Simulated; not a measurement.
Trial structure: [AlF3]+ (intended: bonds Al1–F2, Al1–F3, Al1–F4), all coordinates scaled by 0.88.

```xyz
4

Al     0.0000     0.0000     0.0000
F     -1.2199    -0.7573     0.0127
F      0.0131     1.3312    -0.5382
F      1.2067    -0.5738     0.5255
```
Charge +1, spin multiplicity 2.

Level of theory: PBE0/def2-TZVP, unrestricted as run.

After 7 energy evaluations the energy has fallen by 71.3 kcal/mol and the intended bonds are there. The end point (D3h): saddle of order 2, 134i, 134i cm⁻¹. The lowest imaginary mode moves mainly F2, F4, Al1. The symmetry of the start probably held the run here.
Followed downhill from there, the structure relaxes by a further 8.27 kcal/mol and now the bonds are those of the previous point (now against before: Al–F 1.59/1.70 against 1.65 Å; sorted bond angles differing by up to 46°, as the F2–Al1–F3 angle closes). The end point (C2v): minimum.

Final geometry:
```xyz
4

Al     0.2359    -0.0958     0.0975
F     -1.4076    -0.4346    -0.1758
F     -0.4121     1.2992    -0.6268
F      1.5767    -0.7136     0.6810
```

At the end point <S²> = 0.76. Bonds are judged by distance (1.2 times the sum of covalent radii, 1.32 for bridging hydrogen, 1.5 where pieces are held stiffly; atoms across a flat four-ring of two O, N, S or halogen bridges, and doubly bridged s-block atoms, are not joined).
